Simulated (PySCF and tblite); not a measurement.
The numbers below are computed, except where a source is named.
C4H10S, numbered as in [CH3:1][CH2:2][CH2:3][CH2:4][SH:5].

Geometries GFN2-xTB; weights from PBE0-D3(BJ)/def2-SVP (IEF-PCM, chloroform) energies and GFN2-xTB thermal corrections, with symmetry numbers and mirror pairs. Conformers within 3 kcal/mol (GFN2-xTB free energy) were kept, 7 at most. Codes: tblite and PySCF.

Rotational constants are equilibrium values for the commonest isotopes; dipoles come from the energy level named and are polarised by its solvent model.

Torsions listed: C1–C2–C3–C4, C2–C3–C4–S5, C3–C4–S5–H5. Of a mirror pair one member is shown.

```
conformer               shape   symmetry  weight %
        1     -179°, 63°, 60°  C1 (pair)      22.6
        2     175°, 69°, -70°  C1 (pair)      21.9
        3   180°, -177°, -60°  C1 (pair)      20.3
        4       70°, 62°, 60°  C1 (pair)      13.9
        5    -68°, -179°, 60°  C1 (pair)       8.3
        6  -179°, -65°, -176°  C1 (pair)       6.9
```

Not shown: 1 more, 6.1 % in all.

Sets of constants, in random order:

```
set  A (MHz)  B (MHz)  C (MHz)  abs μa (D)  abs μb (D)  abs μc (D)
  P    11840     1513     1435        1.73        0.93        0.79
  Q     9136     1737     1568        0.23        1.79        0.68
  R     9505     1675     1531        1.65        0.59        0.96
  S    15974     1335     1280        1.86        0.27        0.95
  T     7099     2003     1866        0.93        1.71        0.19
  U     8915     1739     1578        1.13        1.36        0.81
```

(1) Match each set to its conformer.

The cap on conformers cut off some of the population, so the set may be incomplete.

Answers

(1) P is conformer 5, Q is conformer 6, R is conformer 2, S is conformer 3, T is conformer 4, U is conformer 1.

The run behind this (15 atoms in its input) took 7 min on one thread of Intel Xeon Platinum 8259CL. The host was shared with other jobs, which can slow a run.
